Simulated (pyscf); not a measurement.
Routes from :HGe–O–GeH₃ (SMILES [GeH][O][GeH3]) [singlet] + H₂ (SMILES [H][H])

The steps listed break two bonds and form two or three. Each was searched with GFN2-xTB (tblite) first. PySCF, gas phase, ωB97X-D3(BJ)/def2-SVP geometries. Energies: ωB97M-D3(BJ)/def2-TZVP, kcal/mol, from the separated reactants, singlet surface; ΔG‡ with ideal gas, 1 atm, RRHO with modes under 100 cm⁻¹ raised to 100, one conformer, R ln 2 for chiral ones without a mode under 150 cm⁻¹.

```
products                                           type   ΔE‡     ΔE  ΔG‡ 298 K  ΔG‡ 900 K  ν‡ (cm⁻¹)
--------------------------  ---------------------------  ----  -----  ---------  ---------  ---------
:HGe–O–GeH₃ [singlet] + H₂  concerted two-bond exchange  18.1    0.0       26.7       44.7      1509i
H₃Ge–O–GeH₃                             multi-bond step  48.0  -26.2       56.0       72.6       181i
```

Plain bond fissions and candidates not yet searched are not listed, and one of them may be faster. Each barrier is that of the saddle found; lower ones may exist. The first row swaps H atoms between H₂ and the germylene. In the second, H₂ splits across both Ge atoms while one H moves from GeH₃ to the divalent Ge; it isn't the direct insertion of that Ge into H₂, for which no saddle is listed. Elements up to Kr have no core potential and no relativistic terms here.
